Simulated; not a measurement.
Mulliken charges of C₂H₂ClNS, SMILES `N=C=C(S)Cl` from r2SCAN/def2-TZVPP (PBE0-D4/def2-TZVP geometry).

```json
{"atom": "N1", "x (Å)": "-0.448", "y (Å)": "-0.511", "z (Å)": "1.832", "charge (e)": "-0.219"}
{"atom": "C2", "x (Å)": "-0.118", "y (Å)": "-0.047", "z (Å)": "0.761", "charge (e)": "0.165"}
{"atom": "C3", "x (Å)": "0.321", "y (Å)": "0.347", "z (Å)": "-0.412", "charge (e)": "-0.050"}
{"atom": "S4", "x (Å)": "-0.521", "y (Å)": "-0.156", "z (Å)": "-1.850", "charge (e)": "-0.101"}
{"atom": "Cl5", "x (Å)": "1.666", "y (Å)": "1.441", "z (Å)": "-0.479", "charge (e)": "-0.096"}
{"atom": "H6", "x (Å)": "-1.182", "y (Å)": "-0.030", "z (Å)": "2.348", "charge (e)": "0.202"}
{"atom": "H7", "x (Å)": "0.343", "y (Å)": "-1.112", "z (Å)": "-2.247", "charge (e)": "0.099"}
```

Q: By hand: the dipole of these point charges (1 e Å = 4.8032 D).

A: Σ q r = (-0.250, -0.152, 0.230) e Å, of length 0.372 e Å = 1.79 D.

Q: How does the dipole of the full density compare? (An estimate is asked.)

A: The calculation gave: (-0.231, -0.041, 0.119) e Å, 1.26 D; the point charges give 1.42 times that, at 21° from its direction.

Point charges leave out the atoms' own dipoles, such as those of lone pairs, and Mulliken's split depends on the basis, so the two needn't agree.

Wall times of runs on this molecule (7 atoms): PBE0-D4/def2-TZVPP single point, 4 s; PBE0-D4/def2-TZVP relaxation, 66 s; PBE0-D4/def2-TZVP vibrational analysis, 2.4 min. They ran on 2 threads of Arm Neoverse V1. The hosts were shared, and the program was a development build.
